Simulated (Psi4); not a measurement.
**CC3/cc-pVTZ run of LiH (SMILES [LiH])**

What is the vertical singlet–triplet gap of LiH at CC3/cc-pVTZ? 

The results are computed with Psi4 1.11.

### 1 The system as given

The species is LiH (2 atoms), meant as a singlet with charge 0. SMILES: `[LiH]`. Geometry: the measured bond length.

Bond lengths: Li1–H2 1.596 Å.

### 2 The energy at CC3/cc-pVTZ

calc.py

```python
import psi4

psi4.set_memory('1600 MB')
psi4.set_num_threads(1)
psi4.set_output_file('hli.out', False)

mol = psi4.geometry("""
Li     0.000000     0.000000     0.000000
H      0.000000     0.000000     1.595700
units angstrom
symmetry c1
no_reorient
no_com
""")

psi4.set_options({
    'basis': 'cc-pVTZ',
    'puream': True,
    'e_convergence': 1e-09,
    'd_convergence': 1e-08,
    'scf_type': 'pk',
    'num_frozen_docc': 0,
})

E = psi4.energy('cc3')
print(f'cc3 energy: {E:.10f} Eh')
```

The run is started by

```
python calc.py
```

hli.out, cut to the lines that bear on the results:

```text
[...]
  Running in c1 symmetry.
[...]
  Nuclear repulsion =    0.994881012727956
[...]
  Multiplicity = 1
[...]
  Nalpha       = 2
  Nbeta        = 2
[...]
    Number of basis functions: 44
[...]
   @RHF iter   1:    -7.97290167971689   -2.67283e-01   2.43597e-03 ADIIS/DIIS
[...]
   @RHF iter   8:    -7.98664923434761   -7.02283e-12   3.36274e-09 DIIS
[...]
    Orbital Energies [Eh]
    ---------------------
    Doubly Occupied:
       1A     -2.446473     2A     -0.301278
    Virtual:
       3A     -0.000295     4A      0.034759     5A      0.034759
       6A      0.073336     7A      0.128837     8A      0.128837
       9A      0.130089    10A      0.187211    11A      0.210282
      12A      0.210282    13A      0.216164    14A      0.216164
      15A      0.300931    16A      0.451258    17A      0.468210
      18A      0.468210    19A      0.517934    20A      0.517934
      21A      0.529278    22A      0.529278    23A      0.537001
      24A      0.537001    25A      0.573443    26A      0.630231
[...]
  @RHF Final Energy:    -7.98664923434761
   => Energetics <=
    Nuclear Repulsion Energy =              0.9948810127279565
    One-Electron Energy =                 -12.4675574801370033
    Two-Electron Energy =                   3.4860272330614341
    Total Energy =                         -7.9866492343476123
[...]
 Multipole Moments:
 ------------------------------------------------------------------------------------
     Multipole            Electronic (a.u.)      Nuclear  (a.u.)        Total (a.u.)
 ------------------------------------------------------------------------------------
 L = 1.  Multiply by 2.5417464519 to convert [e a0] to [Debye]
 Dipole X            :         -0.0000000            0.0000000           -0.0000000
 Dipole Y            :         -0.0000000            0.0000000           -0.0000000
 Dipole Z            :         -5.3710280            3.0154360           -2.3555920
 Magnitude           :                                                    2.3555920
[...]
      * MP2 total energy                      =   -8.025954980960668
[...]
```

On the terminal:

```text
cc3 energy: -8.0366456106 Eh
```

Run time: 2.4 s. Hardware: 1 thread of Intel Xeon 6975P-C (Granite Rapids), shared host; peak memory 0.3 GiB.

### 3 The triplet at the same level

run_ase.py

```python
import numpy as np
from ase.calculators.psi4 import Psi4
from ase import Atoms

a = Atoms(['Li', 'H'], positions=[
    [0.000000, 0.000000, 0.000000],
    [0.000000, 0.000000, 1.595700],
])
calc = Psi4(atoms=a, method='cc3', basis='cc-pVTZ', memory='1600MB', num_threads=1, charge=0, multiplicity=3, label='hli', reference='uhf')
calc.psi4.set_options({'puream': True, 'e_convergence': 1e-09, 'd_convergence': 1e-08, 'scf_type': 'pk', 'num_frozen_docc': 0, 'maxiter': 100})
a.calc = calc

print(f'energy: {a.get_potential_energy():.6f} eV')
```

The run is started by

```
python run_ase.py
```

hli.dat, cut to the lines that bear on the results:

```text
[...]
  Running in c1 symmetry.
[...]
  Nuclear repulsion =    0.994881012727956
[...]
  Multiplicity = 3
[...]
  Nalpha       = 3
  Nbeta        = 1
[...]
    Number of basis functions: 44
[...]
   @UHF iter   1:    -7.88138422877827   -1.75766e-01   2.38176e-03 DIIS/ADIIS
[...]
   @UHF iter  10:    -7.90257472344369   -4.27391e-12   2.16158e-09 DIIS
[...]
   @S^2 Observed:                2.000012546E+00
[...]
    Orbital Energies [Eh]
    ---------------------
    Alpha Occupied:
       1A     -2.492021     2A     -0.636036     3A     -0.174382
    Alpha Virtual:
       4A      0.018018     5A      0.018018     6A      0.039755
       7A      0.104480     8A      0.104480     9A      0.109955
      10A      0.161345    11A      0.185793    12A      0.185793
      13A      0.199755    14A      0.199755    15A      0.268329
      16A      0.369692    17A      0.440097    18A      0.440097
      19A      0.464009    20A      0.490177    21A      0.490177
      22A      0.515085    23A      0.515085    24A      0.520079
      25A      0.520079    26A      0.633400    27A      0.666646
[...]
  @UHF Final Energy:    -7.90257472344369
   => Energetics <=
    Nuclear Repulsion Energy =              0.9948810127279565
    One-Electron Energy =                 -12.0186941903565518
    Two-Electron Energy =                   3.1212384541849048
    Total Energy =                         -7.9025747234436903
  UHF NO Occupations:
  HONO-2 :    1  A 1.9999937
  HONO-1 :    2  A 1.0000000
  HONO-0 :    3  A 1.0000000
  LUNO+0 :    4  A 0.0000063
  LUNO+1 :    5  A 0.0000000
[...]
 Multipole Moments:
 ------------------------------------------------------------------------------------
     Multipole            Electronic (a.u.)      Nuclear  (a.u.)        Total (a.u.)
 ------------------------------------------------------------------------------------
 L = 1.  Multiply by 2.5417464519 to convert [e a0] to [Debye]
 Dipole X            :          0.0000000            0.0000000            0.0000000
 Dipole Y            :         -0.0000000            0.0000000           -0.0000000
 Dipole Z            :          0.2783780            1.5004326            1.7788106
 Magnitude           :                                                    1.7788106
[...]
      * MP2 total energy                      =   -7.915275354425747
[...]
```

On the terminal:

```text
energy: -215.459133 eV
```

Run time: 5.1 s. Hardware: 1 thread of Intel Xeon 6975P-C (Granite Rapids), shared host; peak memory 0.32 GiB.

### 4 Outcome

Level: CC3/cc-pVTZ.

| quantity | value |
| --- | --- |
| singlet: ground-state or mean-field energy | -8.03665 Eh |
| singlet: HOMO energy (Hartree–Fock orbitals) | -8.20 eV |
| singlet: LUMO energy (Hartree–Fock orbitals) | -0.01 eV |
| singlet: HOMO–LUMO gap (Hartree–Fock orbitals) | 8.19 eV |
| singlet: correlation energy | -50.0 mEh |
| singlet: T1 diagnostic | 0.007 |
| triplet: ground-state or mean-field energy | -7.91798 Eh |
| triplet: HOMO energy (Hartree–Fock orbitals) (highest over α and β) | -4.75 eV |
| triplet: LUMO energy (Hartree–Fock orbitals) (lowest over α and β) | -1.34 eV |
| triplet: correlation energy | -15.4 mEh |
| triplet: ⟨S²⟩ of the reference determinant | 2.000 |
| triplet: T1 diagnostic | 0.004 |
| vertical energy of the triplet above the singlet | 3.229 eV |

At this shape the triplet lies 3.23 eV (312 kJ/mol) above the singlet.
